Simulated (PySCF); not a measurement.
Method used: core-valence-separated Tamm–Dancoff BHandHLYP/aug-pcX-1 (pcseg-1 on H) in PySCF, non-relativistic, gas phase, PBE0-D3(BJ)/def2-SVP geometry. No empirical shift is added; at this level the pattern usually sits a few eV under experiment.

Main lines of an unknown, eV (oscillator strength): C K: 284.8 (0.086), 285.3 (0.010), 285.4 (0.010), 285.7 (0.020), 286.0 (0.027); N K: 399.9 (0.012), 400.2 (0.022), 400.9 (0.034), 402.2 (0.006), 402.9 (0.006). Listed: the first five lines at most of each edge with a tenth or more of its strongest line's intensity; roots within 0.03 eV on the same or equivalent atoms are summed. Only the lowest roots were sought, and the top ones are left out.

Question: Which candidate gives them?
A. `C1COCCN1`
B. `CC(C)C(N)=O`

Answer: B. 

- `CC(C)C(N)=O`: C K: 284.8 (0.086), 285.3 (0.010), 285.4 (0.010), 285.7 (0.020), 286.0 (0.027); N K: 399.9 (0.012), 400.2 (0.022), 400.9 (0.034), 402.2 (0.006), 402.9 (0.006). First C line listed at 284.8 eV, hole on the amide carbonyl carbon (1s→π*); first N line listed at 399.9 eV, hole on the amide nitrogen.
- `C1COCCN1`: C K: 286.1 (0.042), 286.7 (0.044), 286.7 (0.058), 287.2 (0.062), 287.3 (0.019); N K: 399.5 (0.021), 401.0 (0.002), 401.2 (0.002), 401.7 (0.010), 401.9 (0.009). First C line listed at 286.1 eV, hole on the sp3 carbon bound to nitrogen; first N line listed at 399.5 eV, hole on the secondary amine nitrogen.

One conformer each; other structures than these candidates weren't tested.

The values belong to the conformer `[CH3:1][CH:2]([CH3:3])[C:4]([NH2:5])=[O:6]`: C1–C2–C4–N5 85°, H–N5–C4–C2 -177°, H–N5–C4–C2 4°.

Time and hardware: of two timed runs behind this (inputs of 15 atoms), the shorter needed 19 s of wall time and the longer 34 s, on one thread of Arm Neoverse N1 or Arm Neoverse V2. The hosts were shared with other jobs.
